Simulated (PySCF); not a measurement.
Isomers of C3H5ClO.

All values: wB97X-D/def2-SVPD (PySCF) at PBE0-D3(BJ)/def2-SVP geometries, gas phase, one conformer each. Core orbitals are frozen in the response; Δα² is half the sum of the squared differences of the principal polarisabilities.

Question: Rank by polarisability anisotropy Δα, lowest first.
A. `[Cl:1][CH2:2][C@@H:3]1[CH2:4][O:5]1` with Cl1–C2–C3–C4 -92° (alpha-epichlorohydrin)
B. `[CH2:1]=[C:2]([Cl:3])[CH2:4][OH:5]` with C1–C2–C4–O5 126°, C2–C4–O5–H 53° (2-chloro-2-propen-1-ol)
C. `[CH2:1]=[C:2]([Cl:3])[O:4][CH3:5]` with C1–C2–O4–C5 133°
D. `[Cl:1][CH:2]1[CH2:3][O:4][CH2:5]1` with Cl1–C2–C3–O4 -126°, C2–C3–O4–C5 9°, C3–O4–C5–C2 -9°, Cl1–C2–C5–O4 126°
E. `[CH3:1][O:2]/[CH:3]=[CH:4]/[Cl:5]` with C1–O2–C3–C4 0°

Answer: D (1.82 Å³), A (2.14 Å³), B (3.27 Å³), C (3.52 Å³), E (4.71 Å³).

Question: Rank by HOMO–LUMO gap, lowest first.
A. `[CH2:1]=[C:2]([Cl:3])[O:4][CH3:5]` with C1–C2–O4–C5 133°
B. `[Cl:1][CH:2]1[CH2:3][O:4][CH2:5]1` with Cl1–C2–C3–O4 -126°, C2–C3–O4–C5 9°, C3–O4–C5–C2 -9°, Cl1–C2–C5–O4 126°
C. `[Cl:1][CH2:2][C@@H:3]1[CH2:4][O:5]1` with Cl1–C2–C3–C4 -92° (alpha-epichlorohydrin)
D. `[CH2:1]=[C:2]([Cl:3])[CH2:4][OH:5]` with C1–C2–C4–O5 126°, C2–C4–O5–H 53° (2-chloro-2-propen-1-ol)

Answer: A (10.73 eV), D (10.88 eV), B (11.85 eV), C (12.27 eV).

All values together:

```json
{"SMILES": "C=C(Cl)OC", "μ (D)": "1.45", "HOMO (eV)": "-8.95", "LUMO (eV)": "1.78", "α (Å³)": "8.50", "Δα (Å³)": "3.52", "ΔSCF removal energy (eV)": "9.27"}
{"SMILES": "ClC[C@@H]1CO1", "μ (D)": "0.54", "HOMO (eV)": "-10.22", "LUMO (eV)": "2.05", "α (Å³)": "7.81", "Δα (Å³)": "2.14", "ΔSCF removal energy (eV)": "10.68"}
{"SMILES": "CO/C=C\\Cl", "μ (D)": "0.78", "HOMO (eV)": "-8.47", "LUMO (eV)": "2.15", "α (Å³)": "8.31", "Δα (Å³)": "3.54", "ΔSCF removal energy (eV)": "8.84"}
{"SMILES": "C=C(Cl)CO", "μ (D)": "1.59", "HOMO (eV)": "-9.60", "LUMO (eV)": "1.27", "α (Å³)": "8.38", "Δα (Å³)": "3.27", "ΔSCF removal energy (eV)": "9.97"}
{"SMILES": "CO/C=C/Cl", "μ (D)": "2.32", "HOMO (eV)": "-8.51", "LUMO (eV)": "2.11", "α (Å³)": "8.45", "Δα (Å³)": "4.71", "ΔSCF removal energy (eV)": "8.88"}
{"SMILES": "ClC1COC1", "μ (D)": "1.19", "HOMO (eV)": "-9.70", "LUMO (eV)": "2.15", "α (Å³)": "7.70", "Δα (Å³)": "1.82", "ΔSCF removal energy (eV)": "10.17"}
```

Conformers: `[CH2:1]=[C:2]([Cl:3])[O:4][CH3:5]` with C1–C2–O4–C5 133°; `[Cl:1][CH2:2][C@@H:3]1[CH2:4][O:5]1` with Cl1–C2–C3–C4 -92°; `[CH3:1][O:2]/[CH:3]=[CH:4]\[Cl:5]` with C1–O2–C3–C4 0°; `[CH2:1]=[C:2]([Cl:3])[CH2:4][OH:5]` with C1–C2–C4–O5 126°, C2–C4–O5–H 53°; `[CH3:1][O:2]/[CH:3]=[CH:4]/[Cl:5]` with C1–O2–C3–C4 0°; `[Cl:1][CH:2]1[CH2:3][O:4][CH2:5]1` with Cl1–C2–C3–O4 -126°, C2–C3–O4–C5 9°, C3–O4–C5–C2 -9°, Cl1–C2–C5–O4 126°.

By how much does the ΔSCF value exceed −ε(HOMO) over the species that have both?

By 0.32 to 0.47 eV, 0.39 eV on average, over 6 species.

Run times: 6 timed runs behind this (TDDFT wB97X-D/def2-SVPD; inputs of 10 atoms) needed 27 s to 2.4 min of wall time each (median 54 s), on one thread of Arm Neoverse N1 (where recorded). Some hosts were shared with other jobs, which can slow a run.
